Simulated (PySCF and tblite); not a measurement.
The numbers below are computed, except where a source is named.
Molecule: C5H10O, numbered as in [CH3:1][C@@H:2]1[CH2:3][CH2:4][O:5][CH2:6]1. The ring 2–3–4–5–6 is held at Altona–Sundaralingam phase angles P (ν_j = ν_max cos(P + 144°(j − 2)), ν_j about the bond from ring atom j to j + 1, counted from 0) and the rest relaxed at GFN2-xTB.

```bash
OMP_NUM_THREADS=1 python ens_run.py task.json out
```

```json
{"job": {"smiles": "CC1CCOC1", "charge": 0, "mult": 1, "motion": "pseudorotation", "atoms": [1, 2, 3, 4, 5], "ring": [1, 2, 3, 4, 5], "study": "scan", "drives": [{"terms": [["phase", [1, 2, 3, 4, 5], 1]], "values": [0, 18, 36, 54, 72, 90, 108, 126, 144, 162, 180, 198, 216, 234, 252, 270, 288, 306, 324, 342], "periodic": true}], "seed": 295, "jobs": [{"kind": "nmr", "xc": "PBE0", "basis": "pcSseg-1", "solvent": "dichloromethane", "every": 2}, {"kind": "j", "xc": "B3LYP", "basis": {"default": "6-31G*", "H": "pcJ-1"}, "nuclei": ["H"], "every": 4}], "xc": "PBE0", "basis": "pcSseg-1", "kind": "scan"}, "charge": 0, "multiplicity": 1}
```

```
coordinate    xTB      DFT (kcal/mol)
     0.00    0.037    0.567
    18.00    0.000        -
    36.00    0.026    0.405
    54.00    0.076        -
    72.00    0.112    0.108
    90.00    0.132        -
   108.00    0.152    0.000
   126.00    0.159        -
   144.00    0.158    0.325
   162.00    0.130        -
   180.00    0.081    0.693
   198.00    0.057        -
   216.00    0.073    0.541
   234.00    0.146        -
   252.00    0.249    0.410
   270.00    0.379        -
   288.00    0.494    0.595
   306.00    0.514        -
   324.10    0.395    0.781
   342.10    0.190        -
```

Task: How long did the task, with 15 DFT runs on 16 atoms, take on 1 thread of Arm Neoverse V1, on a host shared with other jobs (rough)?

Result: About 4 min; peak memory 0.88 GiB. Times from shared hosts are rough.
